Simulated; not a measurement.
C₃H₇NO, SMILES COCC=N, a ladder of methods at one geometry

Computed with the Python package of the program (0.2.0).

The cells in order, each with its output:

```python
from pathlib import Path
import warnings

import dft as az
import numpy as np

warnings.simplefilter("ignore", az.DeckWarning)

molecule = (
    az.Crystal.molecule()
    .atom("C", (-1.0339, -0.1717, 1.2564))
    .atom("O", (0.331, -0.2544, 1.2236))
    .atom("C", (0.8878, 0.3335, 0.0572))
    .atom("C", (0.7922, -0.5216, -1.1586))
    .atom("N", (0.0192, -0.1793, -2.1993))
    .atom("H", (-1.4504, -0.5474, 2.1759))
    .atom("H", (-1.507, -0.6667, 0.4127))
    .atom("H", (-1.3374, 0.944, 1.2081))
    .atom("H", (0.544, 1.3628, -0.0491))
    .atom("H", (2.0013, 0.3965, 0.2693))
    .atom("H", (1.1832, -1.5269, -1.126))
    .atom("H", (-0.3528, 0.776, -2.0363))
)
```

```python
setup = molecule.calculation().basis(gaussian="def2-SVP")

print("functional    E (Ha)        dipole (D)   HOMO (eV)  LUMO (eV)")
for name in ["pbe", "revpbe", "r2scan", "hf"]:
    data = setup.functional(name).forces().orbitals().run(threads=1, backend="cpu", runs_dir="runs").report
    lines = Path(data["orbitals_path"]).read_text().splitlines()
    field_of = lambda key: [line.split("=")[1].strip() for line in lines if line.startswith(key)]
    orbitals = [(27.211386 * float(e), s, float(n)) for e, s, n in zip(field_of("Ene="), field_of("Spin="), field_of("Occup="))]
    homo = max(e for e, _, n in orbitals if n > 0.5)
    lumo = min(e for e, _, n in orbitals if n < 0.5)
    dipole = 4.803205 * np.linalg.norm(data["charge_distribution"]["dipole_moment_e_ang"])
    print(f"{name:10s} {data['free_energy_ev'] / 27.211386246:14.6f} {dipole:9.3f} {homo:11.3f} {lumo:10.3f}")
```

    functional    E (Ha)        dipole (D)   HOMO (eV)  LUMO (eV)
    pbe           -247.954303     1.621      -5.684     -1.940
    revpbe        -248.187217     1.610      -5.655     -1.862
    r2scan        -248.111543     1.684      -6.060     -1.816
    hf            -246.737152     1.780     -11.331      3.509

Total energies depend on the basis set; only differences at equal settings carry meaning. The geometry is a force-field or estimated start, not a minimum of this method, and the basis set is short of its limit. A lower total doesn't mark the better method: functionals have no common bound, and MP2 and coupled cluster aren't variational. Levels such as HOMO and LUMO are orbital energies: with these approximate functionals they aren't the ionisation energy and electron affinity, and their gap isn't the fundamental gap. It ran for 14 s on 1 thread of Arm Neoverse V2 (shared host), peak memory 0.28 GiB.
